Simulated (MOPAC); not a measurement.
**C3H6F2O (SMILES CCOC(F)F): MNDO**

What is the adiabatic ionisation energy of C3H6F2O at MNDO? 

Program for the calculation: MOPAC 23.2.5.

10 further runs of the same task are left out: 10 set aside as unsound or not needed.

### 1 The molecule

The species is C3H6F2O (12 atoms), meant as a singlet with charge 0. SMILES: `CCOC(F)F`. All atoms were displaced at random from a relaxed shape. The run starts from this shape.

Bond lengths: C1–C2 1.525 Å, C2–O3 1.428 Å, O3–C4 1.352 Å, C4–F5 1.345 Å, C4–F6 1.347 Å, C1–H7 1.092 Å, C1–H8 1.109 Å, C1–H9 1.099 Å, C2–H10 1.073 Å, C2–H11 1.068 Å, C4–H12 1.098 Å. Some angles: C1–C2–O3 111.2°, C2–O3–C4 114.9°, O3–C4–F5 107.4°, O3–C4–F6 111.1°, F5–C4–F6 108.0°, C1–C2–H10 108.8°, C1–C2–H11 111.1°, O3–C2–H10 106.1°, O3–C2–H11 110.8°, C2–C1–H7 112.1°.

### 2 A structure relaxation at MNDO

job.mop reads:

```
MNDO GNORM=0.05 GRADIENTS DISP MULLIK CYCLES=300 AUX(PRECISION=9) THREADS=1
C3H6F2O

C      0.637603    -1.059600    -0.904171
C      0.855407    -0.046469     0.214738
O      0.029367     1.104676     0.036707
C     -1.211771     1.002493     0.562654
F     -1.927871     2.046322     0.108508
F     -1.177187     1.074185     1.907317
H     -0.375916    -1.464950    -0.899445
H      0.805688    -0.591795    -1.894979
H      1.330460    -1.906790    -0.808074
H      1.867885     0.305412     0.171304
H      0.689330    -0.488910     1.172957
H     -1.718823     0.062569     0.308478
```

The run is started by

```bash
$ mopac job.mop
```

job.out:

```text
MOPAC v23.2.5
MNDO CALCULATION RESULTS
[...]
 *  GNORM      - EXIT WHEN GRADIENT NORM DROPS BELOW 0.050
[...]
           Empirical Formula: C3 H6 O F2  =    12 atoms
      MOLECULAR POINT GROUP   :   C1
[...]
 CYCLE:     1 TIME:   0.016 TIME LEFT:  2.00D  GRAD.:   143.019 HEAT: -150.3632
[...]
 CYCLE:    66 TIME:   0.008 TIME LEFT:  2.00D  GRAD.:     0.052 HEAT: -159.8410
[...]
     SCF FIELD WAS ACHIEVED
[...]
                              SUM =       -159.84097 KCAL/MOL = FINAL HEAT OF FORMATION
          TOTAL ENERGY            =      -1751.11554 EV
          ELECTRONIC ENERGY       =      -5357.76202 EV
          CORE-CORE REPULSION     =       3606.64648 EV
          COSMO AREA              =        124.30 SQUARE ANGSTROMS
          COSMO VOLUME            =        109.90 CUBIC ANGSTROMS
          GRADIENT NORM           =          0.05169          =       0.01492 PER ATOM
          IONIZATION POTENTIAL    =         12.153501 EV
          HOMO LUMO ENERGIES (EV) =        -12.154  2.187
          NO. OF FILLED LEVELS    =         19
          MOLECULAR WEIGHT        =         96.0766         POINT GROUP:  C1
[...]
                             CARTESIAN COORDINATES
   1    C        0.719950585    -0.965417150    -1.131126451
   2    C        0.821075420    -0.217221488     0.212845513
   3    O        0.050452635     0.959278978     0.247013628
   4    C       -1.257114048     0.986164140     0.754335040
   5    F       -1.963583258     1.794678865    -0.066792317
   6    F       -1.209683109     1.592915329     1.964442353
   7    H       -0.297588483    -1.367532907    -1.308922467
   8    H        0.985636812    -0.314799237    -1.987423613
   9    H        1.423453096    -1.822672355    -1.122993636
  10    H        1.881413045     0.106940095     0.380774908
  11    H        0.566097397    -0.915451791     1.052357878
  12    H       -1.757491462    -0.030546994     0.839911931
[...]
              NET ATOMIC CHARGES AND DIPOLE CONTRIBUTIONS
  ATOM NO.   TYPE          CHARGE      No. of ELECS.   s-Pop       p-Pop
    1          C          -0.006103        4.0061     1.22635     2.77975
    2          C           0.174257        3.8257     1.22361     2.60213
    3          O          -0.372527        6.3725     1.82001     4.55252
    4          C           0.565082        3.4349     1.17177     2.26315
    5          F          -0.228483        7.2285     1.89132     5.33716
    6          F          -0.240190        7.2402     1.89271     5.34748
    7          H          -0.000752        1.0008     1.00075
    8          H           0.020258        0.9797     0.97974
    9          H           0.006310        0.9937     0.99369
   10          H           0.033167        0.9668     0.96683
   11          H          -0.004262        1.0043     1.00426
   12          H           0.053243        0.9468     0.94676
 DIPOLE           X         Y         Z       TOTAL
 POINT-CHG.     0.693    -3.054    -0.345     3.150
 HYBRID        -0.095    -0.485     0.130     0.511
 SUM            0.598    -3.539    -0.215     3.595
[...]
 * JOB ENDED NORMALLY *
[...]
```

Wall time 0.39 s (1 thread of AMD EPYC 7R43 (Zen 3), shared host).

Step by step:

```
step  energy from the first frame kept (eV)  largest force (eV/Å)
   0                                 0.0000                3.1552
   3                                -0.2728                1.2537
   6                                -0.3217                0.9538
   9                                -0.3486                1.0218
  12                                -0.3832                0.4745
  15                                -0.3919                0.2369
  18                                -0.3970                0.0379
  21                                -0.3978                0.0361
  24                                -0.4003                0.0490
  27                                -0.4057                0.0846
  30                                -0.4074                0.0642
  33                                -0.4079                0.0164
  36                                -0.4080                0.0208
  39                                -0.4089                0.0712
  42                                -0.4100                0.0643
  45                                -0.4102                0.1977
  48                                -0.4109                0.0405
  51                                -0.4110                0.0153
  54                                -0.4110                0.0023
  57                                -0.4105                0.1708
  60                                -0.4110                0.0092
  63                                -0.4110                0.0045
  65                                -0.4110                0.0011
```

After the run. Bond lengths: C1–C2 1.542 Å, C2–O3 1.407 Å, O3–C4 1.403 Å, C4–F5 1.352 Å, C4–F6 1.355 Å, C1–H7 1.108 Å, C1–H8 1.108 Å, C1–H9 1.109 Å, C2–H10 1.121 Å, C2–H11 1.121 Å, C4–H12 1.136 Å. Some angles: C1–C2–O3 113.0°, C2–O3–C4 122.4°, O3–C4–F5 106.2°, O3–C4–F6 107.4°, F5–C4–F6 107.0°, C1–C2–H10 109.4°, C1–C2–H11 109.6°, O3–C2–H10 105.8°, O3–C2–H11 112.2°, C2–C1–H7 112.1°.

### 3 The doublet cation: a geometry optimisation at MNDO

run.mop reads:

```
GNORM=0.05 CYCLES=300 DISP CHARGE=1 MNDO AUX(PRECISION=6) THREADS=1


C      0.719951 1    -0.965417 1    -1.131126 1
C      0.821075 1    -0.217221 1     0.212846 1
O      0.050453 1     0.959279 1     0.247014 1
C     -1.257114 1     0.986164 1     0.754335 1
F     -1.963583 1     1.794679 1    -0.066792 1
F     -1.209683 1     1.592915 1     1.964442 1
H     -0.297588 1    -1.367533 1    -1.308922 1
H      0.985637 1    -0.314799 1    -1.987424 1
H      1.423453 1    -1.822672 1    -1.122994 1
H      1.881413 1     0.106940 1     0.380775 1
H      0.566097 1    -0.915452 1     1.052358 1
H     -1.757491 1    -0.030547 1     0.839912 1
```

The run is started by

```bash
$ mopac run.mop
```

run.out:

```text
MOPAC v23.2.5
MNDO CALCULATION RESULTS
[...]
 *  GNORM      - EXIT WHEN GRADIENT NORM DROPS BELOW 0.050
[...]
           Empirical Formula: C3 H6 O F2  =    12 atoms
      MOLECULAR POINT GROUP   :   C1
[...]
 CYCLE:     1 TIME:   0.016 TIME LEFT:  2.00D  GRAD.:   159.178 HEAT:  104.0742
[...]
 CYCLE:   153 TIME:   0.008 TIME LEFT:  2.00D  GRAD.:     0.048 HEAT:  90.96650
[...]
     SCF FIELD WAS ACHIEVED
[...]
                              SUM =         90.96650 KCAL/MOL = FINAL HEAT OF FORMATION
          TOTAL ENERGY            =      -1740.23949 EV
          ELECTRONIC ENERGY       =      -5363.52889 EV
          CORE-CORE REPULSION     =       3623.28939 EV
          COSMO AREA              =        125.49 SQUARE ANGSTROMS
          COSMO VOLUME            =        112.06 CUBIC ANGSTROMS
          GRADIENT NORM           =          0.04778          =       0.01379 PER ATOM
          IONIZATION POTENTIAL    =         17.921590 EV
          ALPHA SOMO LUMO (EV)    =        -17.922 -4.764
          BETA  SOMO LUMO (EV)    =        -18.758 -9.393
          NO. OF ALPHA ELECTRONS  =         19
          NO. OF BETA  ELECTRONS  =         18
          MOLECULAR WEIGHT        =         96.0766         POINT GROUP:  C1
[...]
                             CARTESIAN COORDINATES
   1    C        1.050814592    -1.250697547    -0.390920608
   2    C        0.700799258     0.448855353    -0.412522773
   3    O       -0.608275330     0.675418038    -0.448952169
   4    C       -1.550946812     1.176205992     0.563217656
   5    F       -1.049409486     2.326035251     1.026564627
   6    F       -1.552865570     0.277915561     1.555826071
   7    H        0.713085277    -1.564467717     0.610029811
   8    H        0.488065087    -1.698432886    -1.223685628
   9    H        2.143036752    -1.289148587    -0.524469381
  10    H        1.158489938     0.645186046    -1.427002871
  11    H        1.275489738     0.844053805     0.457976031
  12    H       -2.543774229     1.281397721     0.024195253
[...]
              NET ATOMIC CHARGES AND DIPOLE CONTRIBUTIONS
  ATOM NO.   TYPE          CHARGE      No. of ELECS.   s-Pop       p-Pop
    1          C           0.159638        3.8404     1.28351     2.55685
    2          C           0.152915        3.8471     1.27626     2.57083
    3          O          -0.198102        6.1981     1.80928     4.38882
    4          C           0.592984        3.4070     1.20153     2.20548
    5          F          -0.186410        7.1864     1.88999     5.29642
    6          F          -0.193371        7.1934     1.89019     5.30318
    7          H           0.079334        0.9207     0.92067
    8          H           0.078488        0.9215     0.92151
    9          H           0.079379        0.9206     0.92062
   10          H           0.154984        0.8450     0.84502
   11          H           0.109250        0.8908     0.89075
   12          H           0.170910        0.8291     0.82909
 DIPOLE           X         Y         Z       TOTAL
 POINT-CHG.     3.255    -3.164    -4.011     6.057
 HYBRID         0.228     0.177     0.161     0.331
 SUM            3.483    -2.987    -3.850     5.989
[...]
                    (S**2)  =    0.761610
[...]
 * JOB ENDED NORMALLY *
[...]
```

Wall time 1.4 s (1 thread of AMD EPYC 7R43 (Zen 3), shared host).

Step by step:

```
step  energy from the first frame kept (eV)  largest force (eV/Å)
   0                                 0.0000                4.8235
   7                                -0.3803                0.3548
  14                                -0.4114                0.2062
  21                                -0.4234                0.1466
  28                                -0.4472                0.1137
  35                                -0.4519                0.2135
  42                                -0.4645                0.1224
  49                                -0.4809                0.2138
  56                                -0.4869                0.0675
  63                                -0.4895                0.1801
  70                                -0.4942                0.0634
  77                                -0.4978                0.0685
  84                                -0.5019                0.0699
  91                                -0.5105                0.1076
  98                                -0.5299                0.5172
 105                                -0.5589                0.2006
 112                                -0.5660                0.0706
 119                                -0.5666                0.0363
 126                                -0.5675                0.0940
 133                                -0.5684                0.0086
 140                                -0.5684                0.0029
 147                                -0.5684                0.0168
 152                                -0.5684                0.0010
```

After the run. Bond lengths: C1–C2 1.735 Å, C2–O3 1.329 Å, O3–C4 1.471 Å, C4–F5 1.337 Å, C4–F6 1.339 Å, C1–H7 1.102 Å, C1–H8 1.100 Å, C1–H9 1.101 Å, C2–H10 1.130 Å, C2–H11 1.115 Å, C4–H12 1.135 Å. Some angles: C1–C2–O3 111.5°, C2–O3–C4 132.1°, O3–C4–F5 106.9°, O3–C4–F6 106.4°, F5–C4–F6 108.7°, C1–C2–H10 95.7°, C1–C2–H11 103.5°, O3–C2–H10 110.2°, O3–C2–H11 117.9°, C2–C1–H7 103.2°.

### 4 Outcome

Level: MNDO.

| quantity | value |
| --- | --- |
| run 1, MNDO: total energy at the end | -64.35231 Eh |
| run 1, MNDO: dipole moment | 3.60 D |
| run 1, MNDO: HOMO energy | -12.15 eV |
| run 1, MNDO: LUMO energy | 2.19 eV |
| run 1, MNDO: HOMO–LUMO gap | 14.34 eV |
| run 1, MNDO: heat of formation | -159.8 kcal/mol |
| doublet cation: total energy at the end | -63.95262 Eh |
| doublet cation: HOMO energy (over α and β) | -17.92 eV |
| doublet cation: LUMO energy (over α and β) | -9.39 eV |
| doublet cation: heat of formation | 91.0 kcal/mol |
| doublet cation: ⟨S²⟩ | 0.762 |
| adiabatic ionisation energy (to the doublet cation, no zero-point term) | 10.876 eV |

**Reading.** The adiabatic ionisation energy (to the doublet cation, no zero-point term) is 10.88 eV (251 kcal/mol). The optimisation (run 1, MNDO) took 65 steps and changed the energy by -0.411 eV. Mulliken charges (run 1, MNDO) run from -0.43 on O3 to +0.63 on C4. The optimisation (doublet cation) took 152 steps and changed the energy by -0.568 eV.
